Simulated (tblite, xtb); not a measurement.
H2S, triplet, at the geometry of the source list (a higher spin typed on purpose: for a closed-shell molecule this is an excited state). Base run: GFN1-xTB (xtb).

The xtb input:
```
$ xtb mol.xyz --gfn 1 --uhf 2 --json

# file mol.xyz
3

S     -0.03610000     0.61230000    -0.00000000
H     -0.93710000    -0.36240000    -0.00000000
H      0.97320000    -0.24990000     0.00000000
```

Programs used: tblite, xtb; a row that names a program was run with it.

The base run was repeated with changes; each row names its change, and settings that it needs were set with it.

```
change                                                         ΔE vs base (kJ/mol)  dipole (D)  G_solv (kcal/mol)  SCF cycles
-------------------------------------------------------------  -------------------  ----------  -----------------  ----------
base                                                                          0.00        1.64                  -           9
alpb = methanol                                                              -6.20        1.74              -1.57           8
etemp = 3000                                                                -16.73        1.22                  -           8
acc = 0.0001                                                                  0.00        1.64                  -          11
alpb = hexane                                                                -3.60        1.66              -0.87           8
program = tblite; method = gfn1; option = (--efield, 0,0,0.1)                -0.09           -                  -           -
file = coord                                                                  0.00        1.64                  -           9
program = tblite; method = gfn1; option = --grad                              0.00           -                  -           -
program = tblite; method = gfn1; option = (--guess, eeq)                      0.00           -                  -           -
acc = 30                                                                      0.00        1.64                  -           7
```

ALPB and GBSA are two models with their own fitted parameters for each solvent, which aren't always the measured dielectric constant.
